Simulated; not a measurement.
We consider CaCO3 (R-3c, No. 167), described by PBE0 (PAW).

Input:

Input:
```yaml
crystal:
  lattice:
    - [5.866457, -2.494, 0.0]
    - [5.866457, 2.494, 0.0]
    - [4.806185, 0.0, 4.187593]
  atoms:
    - { symbol: Ca, position: [0.0, 0.0, 0.0] }
    - { symbol: Ca, position: [0.5, 0.5, 0.5] }
    - { symbol: C, position: [0.25, 0.25, 0.25] }
    - { symbol: C, position: [0.75, 0.75, 0.75] }
    - { symbol: O, position: [0.9933, 0.5067, 0.25] }
    - { symbol: O, position: [0.25, 0.9933, 0.5067] }
    - { symbol: O, position: [0.5067, 0.25, 0.9933] }
    - { symbol: O, position: [0.0067, 0.4933, 0.75] }
    - { symbol: O, position: [0.75, 0.0067, 0.4933] }
    - { symbol: O, position: [0.4933, 0.75, 0.0067] }
basis:
  ecutwfc: 460
  ecutrho_ratio: 4
  xc_grid: 2
kpoints:
  mp_grid: { grid: [6, 6, 6] }
  band_path: { path: [[0, 0, 0], [0.375, 0.375, 0.375]], npoints: 1 }
hamiltonian:
  xc: pbe0
  dispersion: none
  pseudopotentials: { kind: paw }
scf:
  occupations: { method: fermi_dirac, width: 0.01 }
  convergence: { dr2_threshold: 0.000000001 }
output:
  forces: true
  stress: true
  eigenvalues: true
  write_bands: true
```

Task: How many irreducible k-points, plane waves at Γ does the program set up, and what pressure does the run end with?

Result: 32 irreducible k-points, 2749 plane waves at Γ; P = 0.66 GPa, so the cell is compressed on average and its volume would grow at this level.

Excerpt of the program's output:

```
WARN output.stress: scf.exx.energy_threshold = 1e-6 eV is looser than the 1e-7 eV advised for a stress under a hybrid functional (1e-8 eV for each atom of the …
Crystal: 10 atoms, lattice volume = 122.537 Å³
Basis set: ecut = 460 eV, 2749 PW (Γ), exchange–correlation on 90×90×90 points (8 copies of the dense FFT grid, shifted against one another)
Bands: 42, of which v1, the nominal top of the filled ones, is band 32 counted from 1 (31 counted from 0)
Symmetry: 12 space group operations
Space group: R-3c (ITA 167), of the structure as read, at distance tolerance 5.0e-5 Å
k-points: 32 of 216
Functional: x = pbe(κ = 0.804, μ = 0.2195149727645171), c = pbe(β = 0.06672455060314922), warm-up for x = 0.75 pbe(κ = 0.804, μ = 0.2195149727645171) + 0.25 exact, c = pbe(β = 0.06672455060314922)
SCF iter   1: F=—  HF=-7548.141174 eV  |F-HF|=—  |Δ(HF+E_count)|=         —  Δρ=1.39e-3  dr2=3.70e-4
SCF iter   2: F=-7548.144778 eV  HF=-7548.143858 eV  |F-HF|=9.20e-4  |Δ(HF+E_count)|=   2.68e-3  Δρ=7.04e-4  dr2=7.92e-5
Crystal: 10 atoms, lattice volume = 122.537 Å³
Initial density: handed on by an earlier stage of this run
Functional: x = 0.75 pbe(κ = 0.804, μ = 0.2195149727645171) + 0.25 exact, c = pbe(β = 0.06672455060314922)
  ...
Crystal: 10 atoms, lattice volume = 122.537 Å³
SCF 3 converged in 6 iterations: F = -7549.858374 eV  dr2 = 3.39e-10
Crystal: 10 atoms, lattice volume = 122.537 Å³
SCF iter   1: F=—  HF=-7549.858375 eV  |F-HF|=—  |Δ(HF+E_count)|=         —  Δρ=2.66e-6  dr2=2.28e-9
SCF iter   2: F=-7549.858375 eV  HF=-7549.858375 eV  |F-HF|=1.64e-10  |Δ(HF+E_count)|=   1.22e-8  Δρ=1.27e-6  dr2=4.18e-10
SCF 4 converged in 2 iterations: F = -7549.858375 eV  dr2 = 4.18e-10
Free energy (F): -7549.858375 eV
Internal energy: -7549.858375 eV  (E = F + TS)
E sigma→0 (E₀):  -7549.858375 eV
Fermi energy:    6.993499 eV
--- Forces (eV/Å), atoms counted from 1 ---
  atom   1  Ca    -0.00000000     0.00000000     0.00000000
  atom   2  Ca    -0.00000000     0.00000000     0.00000000
  atom   3  C      0.00000000    -0.00000000    -0.00000000
  atom   4  C      0.00000000     0.00000000    -0.00000000
  atom   5  O     -0.00000000    -0.06663490    -0.00000000
  atom   6  O      0.01416421     0.03331745    -0.05594222
  atom   7  O     -0.01416421     0.03331745     0.05594222
  atom   8  O      0.00000000     0.06663490     0.00000000
  atom   9  O     -0.01416421    -0.03331745     0.05594222
  atom  10  O      0.01416421    -0.03331745    -0.05594222
--- Stress (GPa, compression-positive) ---
        0.758842       0.000000       0.038862
        0.000000       0.605355       0.000000
        0.038862       0.000000       0.615195
  P = ⅓ Tr σ = 0.6598 GPa (6.598 kbar)
```

The PAW data were made under PBE.

Note: cell and atoms aren't relaxed at this level (largest force component 0.07 eV/Å, pressure 0.7 GPa).

The program is a code for electronic structure.
